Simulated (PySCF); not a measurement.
Someone meant to run B3LYP/def2-TZVP, IEF-PCM(water) (PySCF) on HLi, charge -1, doublet, at the geometry of the source list (a state made from the parent by changing its charge; the spin is typed, not shown lowest).

Input for PySCF:
```python
from pyscf import gto, scf, dft, solvent

mol = gto.Mole()
mol.atom = '''
    Li    0.409200    0.099800   -0.548300
    H    -0.409200   -0.099800    0.548300
'''
mol.basis = 'def2-tzvp'
mol.charge = -1
mol.spin = 1
mol.verbose = 3
mol.build()

mf = dft.UKS(mol)
mf.xc = 'b3lyp'
mf.PCM()
mf.kernel()
```

What the program printed (banner, timings and long lists left out):

```
converged SCF energy = -8.07854862453658  <S^2> = 0.75109064  2S+1 = 2.0010903
```

### Question
What went wrong, and how is it mended?

### Answer
mf.PCM() returns a new object, which wasn't kept. The run ends without an error, but with the wrong result: -8.07855 Eh against -8.16729 Eh for the correct input (55.69 kcal/mol). Mend: mf = mf.PCM().
```diff
 mf.xc = 'b3lyp'
-mf.PCM()
+mf = mf.PCM()
+mf.with_solvent.method = 'IEF-PCM'
+mf.with_solvent.eps = 78.3553
 mf.kernel()
```
